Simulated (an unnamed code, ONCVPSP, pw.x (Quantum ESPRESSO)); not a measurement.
**pw.x on sc At: one setting changed**

Potential: optimised norm-conserving Vanderbilt (ONCV), ONCVPSP 4.0.1.1 (patched build), PBE; core [Kr] 4d10 4f14, reference 5s2 5p6 5d10 6s2 6p5; waves: 5s+6s: rc 1.35 bohr, ncon 3, nbas 7, qcut 9.4 1/bohr, 2 projectors; 5p+6p: rc 1.40 bohr, ncon 4, nbas 7, qcut 10 1/bohr, 2 projectors; 5d: rc 1.65 bohr, ncon 4, nbas 8, qcut 8 1/bohr, 3 projectors, debl 1.9 Ha; f scattering state at 0.12 Ha: rc 1.30 bohr, ncon 5, nbas 8, qcut 8.1 1/bohr, 1 projector; local part: polynomial inside 0.85 bohr (lpopt 4, dvloc0 6 Ha); core correction: Teter function, fcfact 3.5, rcfact 1.1.

The reference run (k-mesh 9³, cutoffs 95/380 Ry, Fermi–Dirac 0.01 Ry, mixing_beta 0.4, conv_thr 1e-9, no spin) gives 0.10 GPa at 46.337 Å³/atom, where all-electron LAPW gives 0.12 GPa. This run, with its own iteration cap, changes input_dft to pbee, a wrong or extreme entry chosen on purpose.

```
&control
  calculation='scf', prefix='x', pseudo_dir='./', outdir='./tmp', tstress=.true., disk_io='none'
/
&system
  ibrav=0, nat=1, ntyp=1, ecutwfc=95, ecutrho=380, nbnd=21,
  occupations='smearing', smearing='fd', degauss=0.01, input_dft='pbee'
/
&electrons
  conv_thr=1e-09, mixing_beta=0.4, electron_maxstep=70
/
ATOMIC_SPECIES
At 1.0 At.UPF
CELL_PARAMETERS angstrom
  3.59177650 0.00000000 0.00000000
  0.00000000 3.59177650 0.00000000
  0.00000000 0.00000000 3.59177650
ATOMIC_POSITIONS crystal
At 0.0000 0.0000 0.0000
K_POINTS automatic
9 9 9 0 0 0
```

```bash
pw.x < At.scf.in > At.scf.out
```

Task: How does the run end?

Result: It converges in 8 iterations; the free energy moves by +668.74 eV/atom and the pressure by +27.85 GPa. The name is a misspelling that pw.x reads only in part, so most of exchange and correlation is missing and the result is not meaningful.

```
Exchange-correlation= PBEE
     Message from routine setup:
     using ibrav=0 with symmetry is DISCOURAGED, use correct ibrav instead
     lattice parameter (alat)  =       6.7875  a.u.
     unit-cell volume          =     312.6976 (a.u.)^3
     number of electrons       =        25.00
     number of Kohn-Sham states=           21
     kinetic-energy cutoff     =      95.0000  Ry
     charge density cutoff     =     380.0000  Ry
     scf convergence threshold =      1.0E-09
     Exchange-correlation= PBEE
     number of k points=    35  Fermi-Dirac smearing, width (Ry)=  0.0100
     iteration #  1     ecut=    95.00 Ry     beta= 0.40
     total energy              =    -487.73341561 Ry
     estimated scf accuracy    <       2.45923272 Ry
     iteration #  2     ecut=    95.00 Ry     beta= 0.40
     total energy              =    -488.21284812 Ry
     estimated scf accuracy    <       0.03100527 Ry
     iteration #  3     ecut=    95.00 Ry     beta= 0.40
     total energy              =    -488.22184589 Ry
     estimated scf accuracy    <       0.00070271 Ry
     [... 2 iterations left out ...]
     iteration #  6     ecut=    95.00 Ry     beta= 0.40
     total energy              =    -488.22192619 Ry
     estimated scf accuracy    <       0.00000124 Ry
     iteration #  7     ecut=    95.00 Ry     beta= 0.40
     total energy              =    -488.22192647 Ry
     estimated scf accuracy    <       0.00000002 Ry
     iteration #  8     ecut=    95.00 Ry     beta= 0.40
     the Fermi energy is    18.7275 ev
!    total energy              =    -488.22192647 Ry
     estimated scf accuracy    <          2.4E-10 Ry
     smearing contrib. (-TS)   =      -0.00405769 Ry
     The total energy is F=E-TS. E is the sum of the following terms:
     one-electron contribution =    -395.93730371 Ry
     hartree contribution      =     169.40232641 Ry
     xc contribution           =      -0.42060827 Ry
     ewald contribution        =    -261.26228321 Ry
     convergence has been achieved in   8 iterations
          total   stress  (Ry/bohr**3)                   (kbar)     P=      279.48
     Message from routine punch:
     Nothing written, as per user request (disk_io='none')
```

The run took about 97 s on one core of a shared host (Neoverse-N1, 64 threads, 124 GiB, load 54).

The version of Quantum ESPRESSO was 7.5.
